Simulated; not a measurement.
Input:

Input:
```yaml
crystal:
  periodic: [false, false, false]
  atoms:
    - {symbol: Al, position_ang: [-0.00000000, -0.00000000, -0.11870982]}
    - {symbol: H, position_ang: [0.00000000, 0.00000000, 1.54322771]}
basis:
  gaussian:
    orbitals: def2-TZVP
hamiltonian:
  xc: b3lyp
  dispersion: d3bj
phonons: {temperatures: {t_min: 298.15, t_max: 298.15, t_step: 100}}
```

Problem. What final total energy does it print?

Solution. -243.00687 Eh (B3LYP-D3(BJ)/def2-TZVP). The basis has 43 functions.
